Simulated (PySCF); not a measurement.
# PH3: NMR shifts at several levels of theory, part 2 of 2

PySCF 2.14.0. Atoms count from 0. Earlier steps stand in the parts before.

## 9. Nuclear shieldings: B97-2/pcSseg-2

Job settings and geometry (Å):

```
{"job": {"kind": "nmr", "xc": "B97-2", "basis": "pcSseg-2", "pop": false}, "charge": 0, "multiplicity": 1}
P     -0.004502     0.003946     0.574250
H     -0.470318     1.098407    -0.217496
H      1.197197    -0.131833    -0.186705
H     -0.701907    -0.960970    -0.215769
```

With the program's defaults for keys left out, this is: GIAO B97-2/pcSseg-2 NMR shielding, non-relativistic, gas phase.

Standard output:

```text
coarse grid: 3488 points
cycle   1  E = -343.1739267824  dE = -1.908e-01  |g| = 9.271e-02  |ddm| = 1.196e+00
cycle   2  E = -343.1753407241  dE = -1.414e-03  |g| = 6.328e-02  |ddm| = 1.993e-01
cycle   3  E = -343.1766607247  dE = -1.320e-03  |g| = 1.719e-02  |ddm| = 8.520e-02
cycle   4  E = -343.1767027341  dE = -4.201e-05  |g| = 1.357e-03  |ddm| = 1.183e-02
cycle   5  E = -343.1767030528  dE = -3.187e-07  |g| = 3.418e-04  |ddm| = 1.499e-03
final grid: 28048 points
cycle   6  E = -343.1803872685  dE = -1.400e-05  |g| = 2.104e-03  |ddm| = 1.297e-02
cycle   7  E = -343.1803875859  dE = -3.174e-07  |g| = 9.385e-04  |ddm| = 2.487e-03
cycle   8  E = -343.1803878493  dE = -2.634e-07  |g| = 4.255e-04  |ddm| = 1.464e-03
cycle   9  E = -343.1803878865  dE = -3.716e-08  |g| = 2.041e-05  |ddm| = 3.705e-04
cycle  10  E = -343.1803878866  dE = -7.566e-11  |g| = 6.568e-06  |ddm| = 1.697e-05
converged SCF energy = -343.1803878866

GIAO shielding tensors (ppm)
atom      isotropic    diamagn.    paramagn.     s11        s22        s33       span
  0 P      571.857     965.829    -393.972    532.733    591.409    591.428     58.696
  1 H       29.305      29.596      -0.291     25.358     26.355     36.202     10.844
  2 H       29.305      29.595      -0.290     25.358     26.355     36.203     10.845
  3 H       29.305      29.600      -0.294     25.358     26.355     36.203     10.844
```

Wall time 1.9 s (1 thread, shared host).

Key values: δ P0 -268.6, H1 2.05 ppm (means over like atoms).

## 10. Nuclear shieldings: CAM-B3LYP/pcSseg-2

Job settings and geometry (Å):

```
{"job": {"kind": "nmr", "xc": "CAM-B3LYP", "basis": "pcSseg-2", "pop": false}, "charge": 0, "multiplicity": 1}
P     -0.004502     0.003946     0.574250
H     -0.470318     1.098407    -0.217496
H      1.197197    -0.131833    -0.186705
H     -0.701907    -0.960970    -0.215769
```

Method: GIAO CAM-B3LYP/pcSseg-2 NMR shielding, non-relativistic, gas phase.

Standard output:

```text
coarse grid: 3488 points
cycle   1  E = -343.1576496562  dE = -2.348e-01  |g| = 1.130e-01  |ddm| = 1.170e+00
cycle   2  E = -343.1613001882  dE = -3.651e-03  |g| = 4.472e-02  |ddm| = 1.565e-01
cycle   3  E = -343.1618225363  dE = -5.223e-04  |g| = 1.155e-02  |ddm| = 4.530e-02
cycle   4  E = -343.1618597607  dE = -3.722e-05  |g| = 4.453e-03  |ddm| = 1.466e-02
cycle   5  E = -343.1618641110  dE = -4.350e-06  |g| = 3.368e-04  |ddm| = 4.699e-03
final grid: 28048 points
cycle   6  E = -343.1649449312  dE = -3.674e-06  |g| = 1.017e-03  |ddm| = 4.729e-03
cycle   7  E = -343.1649450017  dE = -7.054e-08  |g| = 4.902e-04  |ddm| = 8.670e-04
cycle   8  E = -343.1649450287  dE = -2.702e-08  |g| = 5.662e-05  |ddm| = 3.448e-04
cycle   9  E = -343.1649450295  dE = -8.241e-10  |g| = 8.186e-06  |ddm| = 7.191e-05
converged SCF energy = -343.1649450295

GIAO shielding tensors (ppm)
atom      isotropic    diamagn.    paramagn.     s11        s22        s33       span
  0 P      561.359     965.135    -403.776    522.361    580.848    580.867     58.506
  1 H       29.280      29.464      -0.184     25.354     26.313     36.173     10.819
  2 H       29.281      29.464      -0.183     25.355     26.313     36.175     10.820
  3 H       29.281      29.467      -0.186     25.355     26.313     36.174     10.819
```

It took 1.7 s on 1 thread, shared host.

Key values: δ P0 -277.7, H1 2.06 ppm (means over like atoms).

## 11. Nuclear shieldings: wB97X-D/pcSseg-2

Job settings and geometry (Å):

```
{"job": {"kind": "nmr", "xc": "wB97X-D", "basis": "pcSseg-2", "pop": false}, "charge": 0, "multiplicity": 1}
P     -0.004502     0.003946     0.574250
H     -0.470318     1.098407    -0.217496
H      1.197197    -0.131833    -0.186705
H     -0.701907    -0.960970    -0.215769
```

Level: GIAO wB97X-D/pcSseg-2 NMR shielding, non-relativistic, gas phase.

Standard output:

```text
coarse grid: 3488 points
cycle   1  E = -343.1463014911  dE = -2.517e-01  |g| = 1.226e-01  |ddm| = 1.181e+00
cycle   2  E = -343.1513236619  dE = -5.022e-03  |g| = 4.926e-02  |ddm| = 1.648e-01
cycle   3  E = -343.1519341620  dE = -6.105e-04  |g| = 1.022e-02  |ddm| = 4.139e-02
cycle   4  E = -343.1519795106  dE = -4.535e-05  |g| = 4.630e-03  |ddm| = 1.616e-02
cycle   5  E = -343.1519857105  dE = -6.200e-06  |g| = 5.026e-04  |ddm| = 6.118e-03
final grid: 28048 points
cycle   6  E = -343.1580075790  dE = -3.565e-05  |g| = 1.829e-03  |ddm| = 1.893e-02
cycle   7  E = -343.1580084053  dE = -8.263e-07  |g| = 7.178e-04  |ddm| = 2.996e-03
cycle   8  E = -343.1580085254  dE = -1.201e-07  |g| = 2.254e-04  |ddm| = 7.136e-04
cycle   9  E = -343.1580085365  dE = -1.108e-08  |g| = 3.467e-05  |ddm| = 2.184e-04
cycle  10  E = -343.1580085372  dE = -7.067e-10  |g| = 8.358e-06  |ddm| = 6.922e-05
converged SCF energy = -343.1580085372

GIAO shielding tensors (ppm)
atom      isotropic    diamagn.    paramagn.     s11        s22        s33       span
  0 P      569.252     965.558    -396.306    529.433    589.144    589.178     59.745
  1 H       29.259      29.565      -0.306     25.285     26.259     36.234     10.948
  2 H       29.261      29.564      -0.304     25.286     26.260     36.236     10.950
  3 H       29.261      29.569      -0.308     25.286     26.260     36.236     10.950
```

Run time: 1.8 s. Hardware: 1 thread, shared host.

This run: δ P0 -276.2, H1 2.10 ppm (means over like atoms).

## 12. Nuclear shieldings: LDA/pcSseg-1

Job settings and geometry (Å):

```
{"job": {"kind": "nmr", "xc": "LDA", "basis": "pcSseg-1", "pop": false}, "charge": 0, "multiplicity": 1}
P     -0.004502     0.003946     0.574250
H     -0.470318     1.098407    -0.217496
H      1.197197    -0.131833    -0.186705
H     -0.701907    -0.960970    -0.215769
```

Level: GIAO LDA/pcSseg-1 NMR shielding, non-relativistic, gas phase.

Standard output:

```text
coarse grid: 3488 points
cycle   1  E = -341.8263807228  dE = -1.546e-01  |g| = 1.362e-01  |ddm| = 1.500e+00
cycle   2  E = -341.8254219874  dE =  9.587e-04  |g| = 1.453e-01  |ddm| = 5.136e-01
cycle   3  E = -341.8328994952  dE = -7.478e-03  |g| = 2.890e-02  |ddm| = 2.781e-01
cycle   4  E = -341.8329882900  dE = -8.879e-05  |g| = 1.664e-03  |ddm| = 1.956e-02
cycle   5  E = -341.8329890654  dE = -7.754e-07  |g| = 7.122e-04  |ddm| = 2.725e-03
final grid: 28048 points
cycle   6  E = -341.8308077792  dE = -1.291e-06  |g| = 7.225e-04  |ddm| = 3.523e-03
cycle   7  E = -341.8308078380  dE = -5.883e-08  |g| = 5.844e-04  |ddm| = 1.476e-03
cycle   8  E = -341.8308079664  dE = -1.284e-07  |g| = 1.003e-04  |ddm| = 7.506e-04
cycle   9  E = -341.8308079692  dE = -2.826e-09  |g| = 5.692e-06  |ddm| = 1.529e-04
cycle  10  E = -341.8308079692  dE = -4.661e-12  |g| = 1.171e-06  |ddm| = 7.732e-06
converged SCF energy = -341.8308079692

GIAO shielding tensors (ppm)
atom      isotropic    diamagn.    paramagn.     s11        s22        s33       span
  0 P      581.817     966.105    -384.289    531.512    606.959    606.979     75.467
  1 H       28.875      28.451       0.424     24.631     25.510     36.484     11.853
  2 H       28.876      28.450       0.426     24.631     25.511     36.485     11.854
  3 H       28.876      28.453       0.422     24.631     25.511     36.485     11.853
```

Run time: 0.4 s. Hardware: 1 thread, shared host.

Key values: δ P0 -305.9, H1 1.95 ppm (means over like atoms).

## 13. NMR shieldings: BLYP/pcSseg-1

Job settings and geometry (Å):

```
{"job": {"kind": "nmr", "xc": "BLYP", "basis": "pcSseg-1", "pop": false}, "charge": 0, "multiplicity": 1}
P     -0.004502     0.003946     0.574250
H     -0.470318     1.098407    -0.217496
H      1.197197    -0.131833    -0.186705
H     -0.701907    -0.960970    -0.215769
```

Method: GIAO BLYP/pcSseg-1 NMR shielding, non-relativistic, gas phase.

Standard output:

```text
coarse grid: 3488 points
cycle   1  E = -343.1079528903  dE = -1.572e-01  |g| = 1.044e-01  |ddm| = 1.524e+00
cycle   2  E = -343.1085207472  dE = -5.679e-04  |g| = 1.021e-01  |ddm| = 4.352e-01
cycle   3  E = -343.1121945910  dE = -3.674e-03  |g| = 2.347e-02  |ddm| = 2.157e-01
cycle   4  E = -343.1122765183  dE = -8.193e-05  |g| = 2.409e-03  |ddm| = 2.157e-02
cycle   5  E = -343.1122785048  dE = -1.986e-06  |g| = 7.640e-04  |ddm| = 4.084e-03
final grid: 28048 points
cycle   6  E = -343.1188739068  dE = -1.169e-06  |g| = 1.417e-03  |ddm| = 3.836e-03
cycle   7  E = -343.1188736918  dE =  2.151e-07  |g| = 1.587e-03  |ddm| = 3.967e-03
cycle   8  E = -343.1188744202  dE = -7.284e-07  |g| = 1.092e-04  |ddm| = 2.378e-03
cycle   9  E = -343.1188744242  dE = -3.975e-09  |g| = 1.577e-05  |ddm| = 1.993e-04
cycle  10  E = -343.1188744242  dE = -9.283e-11  |g| = 1.276e-06  |ddm| = 1.937e-05
converged SCF energy = -343.1188744242

GIAO shielding tensors (ppm)
atom      isotropic    diamagn.    paramagn.     s11        s22        s33       span
  0 P      553.283     965.241    -411.958    513.824    573.000    573.023     59.199
  1 H       29.446      29.269       0.178     25.455     26.437     36.446     10.991
  2 H       29.447      29.268       0.179     25.456     26.437     36.447     10.992
  3 H       29.447      29.272       0.175     25.456     26.438     36.447     10.991
```

Wall time 0.7 s (1 thread, shared host).

Key values: δ P0 -267.8, H1 1.91 ppm (means over like atoms).

## 14. NMR shieldings: BP86/pcSseg-1

Job settings and geometry (Å):

```
{"job": {"kind": "nmr", "xc": "BP86", "basis": "pcSseg-1", "pop": false}, "charge": 0, "multiplicity": 1}
P     -0.004502     0.003946     0.574250
H     -0.470318     1.098407    -0.217496
H      1.197197    -0.131833    -0.186705
H     -0.701907    -0.960970    -0.215769
```

Method: GIAO BP86/pcSseg-1 NMR shielding, non-relativistic, gas phase.

Standard output:

```text
coarse grid: 3488 points
cycle   1  E = -343.1526829845  dE = -1.559e-01  |g| = 1.061e-01  |ddm| = 1.512e+00
cycle   2  E = -343.1531945858  dE = -5.116e-04  |g| = 1.022e-01  |ddm| = 4.032e-01
cycle   3  E = -343.1568518250  dE = -3.657e-03  |g| = 2.328e-02  |ddm| = 2.020e-01
cycle   4  E = -343.1569305534  dE = -7.873e-05  |g| = 2.057e-03  |ddm| = 2.040e-02
cycle   5  E = -343.1569319816  dE = -1.428e-06  |g| = 6.700e-04  |ddm| = 3.229e-03
final grid: 28048 points
cycle   6  E = -343.1658637684  dE = -3.574e-06  |g| = 1.347e-03  |ddm| = 8.454e-03
cycle   7  E = -343.1658638577  dE = -8.926e-08  |g| = 1.269e-03  |ddm| = 4.206e-03
cycle   8  E = -343.1658643294  dE = -4.717e-07  |g| = 2.031e-04  |ddm| = 2.179e-03
cycle   9  E = -343.1658643383  dE = -8.898e-09  |g| = 4.560e-05  |ddm| = 2.627e-04
cycle  10  E = -343.1658643391  dE = -7.862e-10  |g| = 3.639e-06  |ddm| = 6.330e-05
converged SCF energy = -343.1658643391

GIAO shielding tensors (ppm)
atom      isotropic    diamagn.    paramagn.     s11        s22        s33       span
  0 P      569.288     965.689    -396.400    526.016    590.914    590.936     64.920
  1 H       29.286      29.076       0.209     25.190     26.149     36.518     11.328
  2 H       29.286      29.075       0.211     25.191     26.149     36.519     11.328
  3 H       29.286      29.079       0.207     25.191     26.150     36.519     11.328
```

It took 0.6 s on 1 thread, shared host.

This run: δ P0 -274.7, H1 1.98 ppm (means over like atoms).

## 15. Side by side: NMR shifts

Shifts (ppm), means over like atoms, with basis size and wall time:

```
               run    H1      P0  functions   time
      PBE/pcSseg-2  1.95  -287.0         85  2.1 s
      KT2/pcSseg-2  1.91  -276.7         85  1.8 s
      KT3/pcSseg-2  1.92  -261.6         85  1.8 s
    B3LYP/pcSseg-2  2.02  -271.5         85  1.4 s
 mPW1PW91/pcSseg-2  2.05  -276.3         85  1.5 s
     WP04/pcSseg-2  1.88  -226.9         85  1.9 s
    B97-2/pcSseg-2  2.05  -268.6         85  1.9 s
CAM-B3LYP/pcSseg-2  2.06  -277.7         85  1.7 s
  wB97X-D/pcSseg-2  2.10  -276.2         85  1.8 s
      LDA/pcSseg-1  1.95  -305.9         39  0.4 s
     BLYP/pcSseg-1  1.91  -267.8         39  0.7 s
     BP86/pcSseg-1  1.98  -274.7         39  0.6 s
```

## 16. Outcome

The summary covers parts 1 to 2.

| quantity | value |
| --- | --- |
| point group | C3v |
| rotational constants (main isotopes) | 131.46, 131.45, 116.76 GHz |
| ¹H shifts against TMS (PBE/pcSseg-2, means over atoms taken as alike) | 1.95 ppm |
| ³¹P shifts against H3PO4 (PBE/pcSseg-2) | -287.0 ppm |
| range of the shift of P0 | -305.9 to -226.9 ppm |

In words: Single values in the summary come from the first run of each kind that ended normally (PBE/pcSseg-2), which need not be the best level. Over 3 steps the energy fell by 0.060 eV; of the close pairs, P0–H2 changed most, 1.387 to 1.429 Å. At PBE/pcSseg-2: The widest tensor belongs to P0: span 68 ppm, with a paramagnetic part of -397 ppm. Across the 12 runs the shift of P0 moves most, between -305.9 (LDA/pcSseg-1) and -226.9 ppm (WP04/pcSseg-2).
